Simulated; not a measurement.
Input file for the program: R-wB97X-V/def2-TZVPPD on CH5N (SMILES CN). Files ending in .json are basis or fitting sets from the Basis Set Exchange.

Input:
```yaml
crystal:
  periodic: [false, false, false]
  atoms:
    - {symbol: C, position_ang: [0.38816788, -0.76914121, 3.36725158]}
    - {symbol: N, position_ang: [-0.31008966, 0.28887187, 2.59839302]}
    - {symbol: H, position_ang: [1.45353446, -0.68458375, 3.17108300]}
    - {symbol: H, position_ang: [0.03912694, -1.73448011, 3.01094032]}
    - {symbol: H, position_ang: [0.19445082, -0.67100368, 4.43434607]}
    - {symbol: H, position_ang: [-0.00889674, 1.21176270, 2.90284009]}
    - {symbol: H, position_ang: [-1.31442962, 0.24194592, 2.75407406]}
basis:
  gaussian:
    orbitals: def2-TZVPPD.json
hamiltonian:
  xc: {name: wB97X-V}
scf: {lower_state_search: off}
```

Program output:

```
WARN dft: RAYON_NUM_THREADS=4 ignored (pool sized by the plan → 4); use --threads N
Functional definition: wB97X-V
these checks for a lower state are left out or cut short: stability, starts, cluster_reference, orbital_swaps, neighbouring_geometries, increment
integrals: 0.05 GiB planned
648 factors; their error is unknown
integrals: 0.09 GiB planned
216 factors; integrals over basis functions are off by at most 1.4e-5 eV
mean field: 0.70 GiB planned
mean field evaluation 1: about -2605.2171 eV, gradient 4.2e1 eV
mean field evaluation 2: about -2606.0984 eV, gradient 3.6e1 eV
mean field evaluation 4: about -2608.6408 eV, gradient 1.2e0 eV
mean field evaluation 8: about -2608.6337 eV, gradient 4.8e-1 eV
mean field evaluation 16: about -2608.6339 eV, gradient 3.6e-6 eV
mean field -2608.63394670 eV, -95.8655293456 hartree, gradient 3.8e-6 eV, S^2 0.000000; 0 other end points of the search recorded, 0 dependent functions left out
reference -2608.63394505 eV, -95.8655292850 hartree; 9, 9 occupied and 150, 150 virtual orbitals, 648 factors
Total energy: -2608.63394505 eV, -95.8655292850 hartree
Checks for a lower state left out: stability, starts, cluster_reference, orbital_swaps, neighbouring_geometries, increment
```

The calculation finished and met its thresholds.

Cost: very roughly 4 core-seconds.
